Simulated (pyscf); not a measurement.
One hydrogen abstraction on the doublet surface with elements of a group swapped. ωB97M-D3(BJ)/def2-TZVP, kcal/mol, from the separated reactants. Structures and frequencies: ωB97X-D3(BJ)/def2-SVP in PySCF.

| step | barrier | reaction energy | imaginary mode (i cm⁻¹) |
|---|---|---|---|
| `[O][As]([OH])[OH]` [doublet] + `[H][H]` -> `[OH][As]([OH])[OH]` + `[H]` [doublet] | [?] | [?] | 1101 |
| `[O][P]([OH])[OH]` [doublet] + `[H][H]` → `[OH][P]([OH])[OH]` + `[H]` [doublet] | 27.7 | +18.0 | 1839 |

Question: Complete the blanks.

Answer: 
- `[O][As]([OH])[OH]` [doublet] + `[H][H]` -> `[OH][As]([OH])[OH]` + `[H]` [doublet], barrier: 8.6
- `[O][As]([OH])[OH]` [doublet] + `[H][H]` -> `[OH][As]([OH])[OH]` + `[H]` [doublet], reaction energy: -6.6

Each row is the saddle that its search found. Elements up to Kr have no core potential and no relativistic terms here.
